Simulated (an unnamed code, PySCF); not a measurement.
Gas-phase enthalpy of formation at 298 K, by the atomisation route, of COC(C)C (SMILES; C4H10O). Each molecule is optimised on its own at B3LYP-D3(BJ)/def2-TZVP (unnamed code), one conformer each, not searched for the lowest. Valence correlation only, unless marked. UHF or UKS for open shells. Spin-orbit coupling is left out. No relativistic terms. CBS marks a two-point X^-3 extrapolation of the correlation energy; Hartree-Fock from the larger set. Thermal terms are rigid-rotor harmonic-oscillator values from B3LYP-D3(BJ) frequencies (PySCF) at 298.15 K and 1 atm. 1 Eh = 627.5095 kcal/mol.

| species | count | E, CCSD(T)/CBS(cc-pVTZ,cc-pVQZ) (unnamed code) (Eh) | E, PBE/def2-TZVPD (unnamed code) (Eh) | measured ΔHf at 0 K (kcal/mol) | H(298) - H(0) of the element (kcal/mol) |
|---|---|---|---|---|---|
| COC(C)C | 1 | -233.37781 | -233.43765 | - | - |
| C atom | 4 | -37.78949 | -37.79605 | 169.98 | 0.25 |
| H atom | 10 | -0.49995 | -0.49962 | 51.63 | 1.01 |
| O atom | 1 | -75.00383 | -75.01069 | 58.99 | 1.04 |

Molecule: zero-point energy 85.13, H(298) - H(0) 4.89 kcal/mol. The route leaves out scalar relativity and anharmonic zero-point terms, the atoms' spin-orbit terms, and in the frozen-core level the core correlation. Atomic data: G2/97 table in ASE.

### Question
Work out De, D0 and ΔHf at 0 and 298 K at both levels, and their errors against the measured value.

### Answer

The atoms' values sum to 1255.21 (0 K) and 12.14 (thermal), in kcal/mol.
- CCSD(T)/CBS(cc-pVTZ,cc-pVQZ): De = 1390.89; D0 = 1390.89 - 85.13 = 1305.76; ΔHf(0 K) = 1255.21 - 1305.76 = -50.55; ΔHf(298 K) = -50.55 + 4.89 - 12.14 = -57.80; error +2.4.
- PBE/def2-TZVPD: De = 1409.74; D0 = 1409.74 - 85.13 = 1324.61; ΔHf(0 K) = 1255.21 - 1324.61 = -69.40; ΔHf(298 K) = -69.40 + 4.89 - 12.14 = -76.65; error -16.5.
Measured: -60.2 kcal/mol (CRC Handbook, as tabulated in the package chemicals). This is an older compilation, not checked against later work.
